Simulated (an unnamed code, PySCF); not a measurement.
# F3Si (SMILES F[Si](F)F, multiplicity 2): values from several kinds of calculation

**Molecular properties.** Dipole moment: 1.03 D (PBE/def2-TZVPD, PySCF) [1]. Dipole moment: 1.09 D (PBE/def2-TZVPD, PySCF) [2]. Dipole moment: 1.15 D (ωB97X/def2-TZVPD, PySCF) [1]. Mean static polarisability: 28.2 bohr³ (PBE/def2-TZVPD, PySCF) [1]. Mean static polarisability: 28.6 bohr³ (PBE/def2-TZVPD, PySCF) [2]. Mean static polarisability: 26.2 bohr³ (ωB97X/def2-TZVPD, PySCF) [1]. Atomisation energy: 407.2 kcal/mol (CCSD(T)/CBS(cc-pV(T+d)Z,cc-pV(Q+d)Z) + [CCSDT(Q) - CCSD(T)]/cc-pV(D+d)Z + core + X2C, the unnamed code) [3].

[1] gas phase, geometry r2SCAN-D4/def2-TZVP. [2] gas phase, geometry PBE-D3(BJ)/def2-TZVP. [3] electronic, to ground-state atoms. No spin-orbit coupling.

Each value carries the errors of the level beside it; levels differ from row to row.
